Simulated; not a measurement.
# Molecular dynamics of F$_{2}$H$_{2}$Si

Input:

```yaml
crystal:
  periodic: [false, false, false]
  atoms:
    - { symbol: Si, position_ang: [0.027218, 0.064097, -0.03777] }
    - { symbol: H, position_ang: [0.419599, -0.012194, 1.505933] }
    - { symbol: F, position_ang: [1.629145, -0.158626, -0.465134] }
    - { symbol: F, position_ang: [-0.952806, 1.32133, -0.505468] }
    - { symbol: H, position_ang: [-0.764511, -0.933557, -0.718917] }
basis:
  gaussian: { orbitals: def2-SVP }
hamiltonian:
  xc: pbe0
  dispersion: d4
md:
  timestep: 0.25
  n_steps: 166
  ensemble: nve
  temperature: 100.0
  initial_velocities: maxwell_boltzmann
  seed: 948174
  masses: [{ species: H, mass: 2.014 }]
```

Launched with:

```bash
$ dft run input.yaml --threads 1 --pin off --max-ram 2048MiB --backend cpu --events-out ev --progress --plain --runs-dir out
```

It goes on from the last frame of an earlier run, with new velocities.

Output, in part (one step line in 2, the closing report, with atoms numbered from 0):

```
md step     0: t =     0.00 fs  T =   100.0 K  F+E_penalty+E_count = -13330.79031318 eV  E_kin = 0.038778 eV  conserved = -13330.75153518 eV  (22 SCF iters)
md step     2: t =     0.50 fs  T =   130.3 K  F+E_penalty+E_count = -13330.80208597 eV  E_kin = 0.050544 eV  conserved = -13330.75154217 eV  (18 SCF iters)
md step     4: t =     1.00 fs  T =   175.4 K  F+E_penalty+E_count = -13330.81957587 eV  E_kin = 0.068022 eV  conserved = -13330.75155423 eV  (18 SCF iters)
md step     6: t =     1.50 fs  T =   233.3 K  F+E_penalty+E_count = -13330.84202363 eV  E_kin = 0.090453 eV  conserved = -13330.75157113 eV  (22 SCF iters)
md step     8: t =     2.00 fs  T =   301.1 K  F+E_penalty+E_count = -13330.86837104 eV  E_kin = 0.116779 eV  conserved = -13330.75159207 eV  (21 SCF iters)
md step    10: t =     2.50 fs  T =   375.7 K  F+E_penalty+E_count = -13330.89730489 eV  E_kin = 0.145689 eV  conserved = -13330.75161617 eV  (22 SCF iters)
md step    12: t =     3.00 fs  T =   453.1 K  F+E_penalty+E_count = -13330.92732958 eV  E_kin = 0.175688 eV  conserved = -13330.75164202 eV  (20 SCF iters)
md step    14: t =     3.50 fs  T =   529.2 K  F+E_penalty+E_count = -13330.95686866 eV  E_kin = 0.205202 eV  conserved = -13330.75166715 eV  (21 SCF iters)
md step    16: t =     4.00 fs  T =   600.1 K  F+E_penalty+E_count = -13330.98439492 eV  E_kin = 0.232706 eV  conserved = -13330.75168875 eV  (21 SCF iters)
md step    18: t =     4.50 fs  T =   662.4 K  F+E_penalty+E_count = -13331.00858291 eV  E_kin = 0.256878 eV  conserved = -13330.75170536 eV  (22 SCF iters)
md step    20: t =     5.00 fs  T =   713.7 K  F+E_penalty+E_count = -13331.02846655 eV  E_kin = 0.276752 eV  conserved = -13330.75171416 eV  (22 SCF iters)
md step    22: t =     5.50 fs  T =   752.7 K  F+E_penalty+E_count = -13331.04358971 eV  E_kin = 0.291877 eV  conserved = -13330.75171267 eV  (22 SCF iters)
md step    24: t =     6.00 fs  T =   779.9 K  F+E_penalty+E_count = -13331.05411900 eV  E_kin = 0.302419 eV  conserved = -13330.75170048 eV  (22 SCF iters)
md step    26: t =     6.50 fs  T =   797.4 K  F+E_penalty+E_count = -13331.06088253 eV  E_kin = 0.309204 eV  conserved = -13330.75167836 eV  (22 SCF iters)
md step    28: t =     7.00 fs  T =   808.9 K  F+E_penalty+E_count = -13331.06530890 eV  E_kin = 0.313660 eV  conserved = -13330.75164913 eV  (20 SCF iters)
md step    30: t =     7.50 fs  T =   819.1 K  F+E_penalty+E_count = -13331.06924665 eV  E_kin = 0.317629 eV  conserved = -13330.75161748 eV  (21 SCF iters)
md step    32: t =     8.00 fs  T =   833.2 K  F+E_penalty+E_count = -13331.07467473 eV  E_kin = 0.323085 eV  conserved = -13330.75159004 eV  (21 SCF iters)
md step    34: t =     8.50 fs  T =   855.6 K  F+E_penalty+E_count = -13331.08334289 eV  E_kin = 0.331772 eV  conserved = -13330.75157102 eV  (20 SCF iters)
md step    36: t =     9.00 fs  T =   889.3 K  F+E_penalty+E_count = -13331.09642865 eV  E_kin = 0.344863 eV  conserved = -13330.75156566 eV  (20 SCF iters)
md step    38: t =     9.50 fs  T =   935.3 K  F+E_penalty+E_count = -13331.11427908 eV  E_kin = 0.362704 eV  conserved = -13330.75157502 eV  (21 SCF iters)
md step    40: t =    10.00 fs  T =   992.1 K  F+E_penalty+E_count = -13331.13632191 eV  E_kin = 0.384724 eV  conserved = -13330.75159771 eV  (21 SCF iters)
md step    42: t =    10.50 fs  T =  1056.1 K  F+E_penalty+E_count = -13331.16116176 eV  E_kin = 0.409532 eV  conserved = -13330.75162941 eV  (22 SCF iters)
md step    44: t =    11.00 fs  T =  1122.2 K  F+E_penalty+E_count = -13331.18683853 eV  E_kin = 0.435174 eV  conserved = -13330.75166466 eV  (20 SCF iters)
md step    46: t =    11.50 fs  T =  1184.9 K  F+E_penalty+E_count = -13331.21117387 eV  E_kin = 0.459477 eV  conserved = -13330.75169713 eV  (21 SCF iters)
md step    48: t =    12.00 fs  T =  1238.9 K  F+E_penalty+E_count = -13331.23212458 eV  E_kin = 0.480402 eV  conserved = -13330.75172277 eV  (21 SCF iters)
md step    50: t =    12.50 fs  T =  1279.9 K  F+E_penalty+E_count = -13331.24806200 eV  E_kin = 0.496324 eV  conserved = -13330.75173845 eV  (22 SCF iters)
md step    52: t =    13.00 fs  T =  1305.4 K  F+E_penalty+E_count = -13331.25794405 eV  E_kin = 0.506200 eV  conserved = -13330.75174373 eV  (21 SCF iters)
md step    54: t =    13.50 fs  T =  1314.2 K  F+E_penalty+E_count = -13331.26136682 eV  E_kin = 0.509628 eV  conserved = -13330.75173876 eV  (21 SCF iters)
md step    56: t =    14.00 fs  T =  1306.9 K  F+E_penalty+E_count = -13331.25852486 eV  E_kin = 0.506798 eV  conserved = -13330.75172657 eV  (21 SCF iters)
md step    58: t =    14.50 fs  T =  1285.2 K  F+E_penalty+E_count = -13331.25010260 eV  E_kin = 0.498393 eV  conserved = -13330.75170939 eV  (21 SCF iters)
md step    60: t =    15.00 fs  T =  1251.9 K  F+E_penalty+E_count = -13331.23714114 eV  E_kin = 0.485453 eV  conserved = -13330.75168837 eV  (21 SCF iters)
md step    62: t =    15.50 fs  T =  1210.1 K  F+E_penalty+E_count = -13331.22090536 eV  E_kin = 0.469240 eV  conserved = -13330.75166575 eV  (21 SCF iters)
md step    64: t =    16.00 fs  T =  1163.3 K  F+E_penalty+E_count = -13331.20276320 eV  E_kin = 0.451120 eV  conserved = -13330.75164355 eV  (20 SCF iters)
md step    66: t =    16.50 fs  T =  1115.2 K  F+E_penalty+E_count = -13331.18408801 eV  E_kin = 0.432465 eV  conserved = -13330.75162255 eV  (20 SCF iters)
md step    68: t =    17.00 fs  T =  1069.1 K  F+E_penalty+E_count = -13331.16618536 eV  E_kin = 0.414582 eV  conserved = -13330.75160347 eV  (21 SCF iters)
md step    70: t =    17.50 fs  T =  1028.0 K  F+E_penalty+E_count = -13331.15023741 eV  E_kin = 0.398650 eV  conserved = -13330.75158720 eV  (21 SCF iters)
md step    72: t =    18.00 fs  T =   994.6 K  F+E_penalty+E_count = -13331.13726024 eV  E_kin = 0.385686 eV  conserved = -13330.75157417 eV  (20 SCF iters)
md step    74: t =    18.50 fs  T =   970.9 K  F+E_penalty+E_count = -13331.12807093 eV  E_kin = 0.376506 eV  conserved = -13330.75156472 eV  (20 SCF iters)
md step    76: t =    19.00 fs  T =   958.5 K  F+E_penalty+E_count = -13331.12326038 eV  E_kin = 0.371701 eV  conserved = -13330.75155920 eV  (21 SCF iters)
md step    78: t =    19.50 fs  T =   958.3 K  F+E_penalty+E_count = -13331.12317043 eV  E_kin = 0.371613 eV  conserved = -13330.75155787 eV  (20 SCF iters)
md step    80: t =    20.00 fs  T =   970.4 K  F+E_penalty+E_count = -13331.12787582 eV  E_kin = 0.376315 eV  conserved = -13330.75156096 eV  (21 SCF iters)
md step    82: t =    20.50 fs  T =   994.4 K  F+E_penalty+E_count = -13331.13717233 eV  E_kin = 0.385604 eV  conserved = -13330.75156850 eV  (21 SCF iters)
md step    84: t =    21.00 fs  T =  1028.9 K  F+E_penalty+E_count = -13331.15057338 eV  E_kin = 0.398993 eV  conserved = -13330.75158051 eV  (21 SCF iters)
md step    86: t =    21.50 fs  T =  1072.1 K  F+E_penalty+E_count = -13331.16731723 eV  E_kin = 0.415721 eV  conserved = -13330.75159672 eV  (21 SCF iters)
md step    88: t =    22.00 fs  T =  1121.2 K  F+E_penalty+E_count = -13331.18638791 eV  E_kin = 0.434771 eV  conserved = -13330.75161651 eV  (22 SCF iters)
md step    90: t =    22.50 fs  T =  1173.1 K  F+E_penalty+E_count = -13331.20655304 eV  E_kin = 0.454914 eV  conserved = -13330.75163904 eV  (21 SCF iters)
md step    92: t =    23.00 fs  T =  1224.3 K  F+E_penalty+E_count = -13331.22642215 eV  E_kin = 0.474759 eV  conserved = -13330.75166343 eV  (22 SCF iters)
md step    94: t =    23.50 fs  T =  1270.9 K  F+E_penalty+E_count = -13331.24452729 eV  E_kin = 0.492840 eV  conserved = -13330.75168759 eV  (21 SCF iters)
md step    96: t =    24.00 fs  T =  1309.3 K  F+E_penalty+E_count = -13331.25943209 eV  E_kin = 0.507723 eV  conserved = -13330.75170898 eV  (21 SCF iters)
md step    98: t =    24.50 fs  T =  1336.2 K  F+E_penalty+E_count = -13331.26986846 eV  E_kin = 0.518142 eV  conserved = -13330.75172614 eV  (21 SCF iters)
md step   100: t =    25.00 fs  T =  1349.1 K  F+E_penalty+E_count = -13331.27489016 eV  E_kin = 0.523154 eV  conserved = -13330.75173589 eV  (22 SCF iters)
md step   102: t =    25.50 fs  T =  1346.9 K  F+E_penalty+E_count = -13331.27403760 eV  E_kin = 0.522302 eV  conserved = -13330.75173571 eV  (22 SCF iters)
md step   104: t =    26.00 fs  T =  1330.0 K  F+E_penalty+E_count = -13331.26748262 eV  E_kin = 0.515759 eV  conserved = -13330.75172385 eV  (21 SCF iters)
md step   106: t =    26.50 fs  T =  1300.8 K  F+E_penalty+E_count = -13331.25612006 eV  E_kin = 0.504419 eV  conserved = -13330.75170058 eV  (21 SCF iters)
md step   108: t =    27.00 fs  T =  1263.3 K  F+E_penalty+E_count = -13331.24156243 eV  E_kin = 0.489895 eV  conserved = -13330.75166711 eV  (22 SCF iters)
md step   110: t =    27.50 fs  T =  1223.3 K  F+E_penalty+E_count = -13331.22600963 eV  E_kin = 0.474381 eV  conserved = -13330.75162831 eV  (22 SCF iters)
md step   112: t =    28.00 fs  T =  1187.2 K  F+E_penalty+E_count = -13331.21197297 eV  E_kin = 0.460383 eV  conserved = -13330.75158991 eV  (21 SCF iters)
md step   114: t =    28.50 fs  T =  1161.3 K  F+E_penalty+E_count = -13331.20189031 eV  E_kin = 0.450330 eV  conserved = -13330.75155998 eV  (21 SCF iters)
md step   116: t =    29.00 fs  T =  1150.5 K  F+E_penalty+E_count = -13331.19769019 eV  E_kin = 0.446147 eV  conserved = -13330.75154338 eV  (21 SCF iters)
md step   118: t =    29.50 fs  T =  1157.6 K  F+E_penalty+E_count = -13331.20041963 eV  E_kin = 0.448875 eV  conserved = -13330.75154434 eV  (20 SCF iters)
md step   120: t =    30.00 fs  T =  1182.3 K  F+E_penalty+E_count = -13331.21002034 eV  E_kin = 0.458457 eV  conserved = -13330.75156291 eV  (21 SCF iters)
md step   122: t =    30.50 fs  T =  1221.6 K  F+E_penalty+E_count = -13331.22532686 eV  E_kin = 0.473731 eV  conserved = -13330.75159545 eV  (22 SCF iters)
md step   124: t =    31.00 fs  T =  1270.4 K  F+E_penalty+E_count = -13331.24428455 eV  E_kin = 0.492649 eV  conserved = -13330.75163556 eV  (21 SCF iters)
md step   126: t =    31.50 fs  T =  1322.0 K  F+E_penalty+E_count = -13331.26432817 eV  E_kin = 0.512652 eV  conserved = -13330.75167659 eV  (22 SCF iters)
md step   128: t =    32.00 fs  T =  1369.6 K  F+E_penalty+E_count = -13331.28281722 eV  E_kin = 0.531106 eV  conserved = -13330.75171115 eV  (22 SCF iters)
md step   130: t =    32.50 fs  T =  1407.2 K  F+E_penalty+E_count = -13331.29743573 eV  E_kin = 0.545699 eV  conserved = -13330.75173626 eV  (21 SCF iters)
md step   132: t =    33.00 fs  T =  1430.5 K  F+E_penalty+E_count = -13331.30646916 eV  E_kin = 0.554720 eV  conserved = -13330.75174944 eV  (21 SCF iters)
md step   134: t =    33.50 fs  T =  1436.9 K  F+E_penalty+E_count = -13331.30894467 eV  E_kin = 0.557194 eV  conserved = -13330.75175071 eV  (22 SCF iters)
md step   136: t =    34.00 fs  T =  1425.8 K  F+E_penalty+E_count = -13331.30463611 eV  E_kin = 0.552894 eV  conserved = -13330.75174162 eV  (22 SCF iters)
md step   138: t =    34.50 fs  T =  1398.3 K  F+E_penalty+E_count = -13331.29397242 eV  E_kin = 0.542247 eV  conserved = -13330.75172530 eV  (20 SCF iters)
md step   140: t =    35.00 fs  T =  1356.9 K  F+E_penalty+E_count = -13331.27788786 eV  E_kin = 0.526184 eV  conserved = -13330.75170337 eV  (21 SCF iters)
md step   142: t =    35.50 fs  T =  1304.8 K  F+E_penalty+E_count = -13331.25766076 eV  E_kin = 0.505982 eV  conserved = -13330.75167867 eV  (21 SCF iters)
md step   144: t =    36.00 fs  T =  1245.8 K  F+E_penalty+E_count = -13331.23475649 eV  E_kin = 0.483103 eV  conserved = -13330.75165370 eV  (21 SCF iters)
md step   146: t =    36.50 fs  T =  1183.8 K  F+E_penalty+E_count = -13331.21069514 eV  E_kin = 0.459065 eV  conserved = -13330.75162994 eV  (21 SCF iters)
md step   148: t =    37.00 fs  T =  1122.6 K  F+E_penalty+E_count = -13331.18694852 eV  E_kin = 0.435340 eV  conserved = -13330.75160836 eV  (20 SCF iters)
md step   150: t =    37.50 fs  T =  1065.7 K  F+E_penalty+E_count = -13331.16486286 eV  E_kin = 0.413273 eV  conserved = -13330.75158977 eV  (21 SCF iters)
md step   152: t =    38.00 fs  T =  1016.1 K  F+E_penalty+E_count = -13331.14560340 eV  E_kin = 0.394028 eV  conserved = -13330.75157496 eV  (21 SCF iters)
md step   154: t =    38.50 fs  T =   976.2 K  F+E_penalty+E_count = -13331.13011427 eV  E_kin = 0.378550 eV  conserved = -13330.75156382 eV  (21 SCF iters)
md step   156: t =    39.00 fs  T =   947.8 K  F+E_penalty+E_count = -13331.11909340 eV  E_kin = 0.367536 eV  conserved = -13330.75155703 eV  (21 SCF iters)
md step   158: t =    39.50 fs  T =   932.0 K  F+E_penalty+E_count = -13331.11297348 eV  E_kin = 0.361419 eV  conserved = -13330.75155455 eV  (20 SCF iters)
md step   160: t =    40.00 fs  T =   929.3 K  F+E_penalty+E_count = -13331.11192042 eV  E_kin = 0.360357 eV  conserved = -13330.75156389 eV  (21 SCF iters)
md step   162: t =    40.50 fs  T =   939.3 K  F+E_penalty+E_count = -13331.11579994 eV  E_kin = 0.364230 eV  conserved = -13330.75157007 eV  (20 SCF iters)
md step   164: t =    41.00 fs  T =   961.0 K  F+E_penalty+E_count = -13331.12422511 eV  E_kin = 0.372645 eV  conserved = -13330.75158046 eV  (21 SCF iters)
md step   166: t =    41.50 fs  T =   992.7 K  F+E_penalty+E_count = -13331.13654540 eV  E_kin = 0.384942 eV  conserved = -13330.75160328 eV  (23 SCF iters)
Total energy: -13331.13656384 eV, -489.9102325521 hartree
Atom 0 at    -0.047013    -0.092459     0.045841 Å, force     0.994527     2.521503     0.760899 eV/Å
Atom 1 at    -0.040303    -0.044300     1.643079 Å, force     0.013692     0.091937    -1.737515 eV/Å
Atom 2 at     1.459494     0.094681    -0.571993 Å, force    -0.527150    -0.770734     0.563636 eV/Å
Atom 3 at    -0.637804     1.348627    -0.572408 Å, force    -0.216027    -1.880721     0.837664 eV/Å
Atom 4 at    -0.640579    -1.365287    -0.382533 Å, force    -0.265042     0.038016    -0.424684 eV/Å
Dipole moment:    -0.225820    -0.385591     0.210805 e Å
```

All steps were run. The conserved energy stayed within 0.044 meV per atom of its start (net change -0.014 meV per atom), so the integration is sound. The kinetic energy rose, since the run started high on the potential surface and went downhill. A run of 0.042 ps of so small a system gives no equilibrium averages.

The same pairs are bonded in the first frame and the last. Pairs count as bonded within 1.25 times the sum of covalent radii (0.12 Å more for H–H).

Last frame:

```xyz
5
Properties=species:S:1:pos:R:3
Si -0.047 -0.092 0.046
H -0.040 -0.044 1.643
F 1.460 0.095 -0.572
F -0.638 1.349 -0.572
H -0.641 -1.365 -0.383
```

Time of the run: 3 min on 1 thread of Arm Neoverse V1 (shared host), peak memory 0.086 GiB.
